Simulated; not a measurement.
Input file:

```yaml
crystal:
  periodic: [false, false, false]
  atoms:
    - {symbol: C, position_ang: [0.000000, -0.101062, 0.000000]}
    - {symbol: H, position_ang: [0.000000, 0.602132, -0.862093]}
    - {symbol: H, position_ang: [0.000000, 0.602132, 0.862093]}
basis:
  gaussian: {orbitals: 6-31G}
magnetization: {spin_polarized: false, initial_magnetization: 1}
correlation: {method: fic_mrcisd_q_relaxed, electrons: outside_noble_gas, active_space: {window: {electrons: 2, orbitals: 6}, states: [{multiplicity: 1, weights: [1, 1, 0.5, 1]}], root: 0}}
```

```sh
$ dft run in.yaml --threads 1 --pin off --events-out ev --progress --plain --max-ram 2393MiB
```

Problem. What does the program do with this input?

Solution. Refused. The input was made wrong on purpose (multiplicity of wrong parity), so the run isn't a sound calculation of what was asked.
```
Error: a molecule whose nuclei and cores have a total charge of 8 cannot have a net charge of 0 together with 1 unpaired electrons
```

Run time: the calculation behind this (3 atoms in its input) lasted 0.03 s of wall time on one thread of Arm Neoverse V1. The host was shared, so the time is rough. The program was a development build.
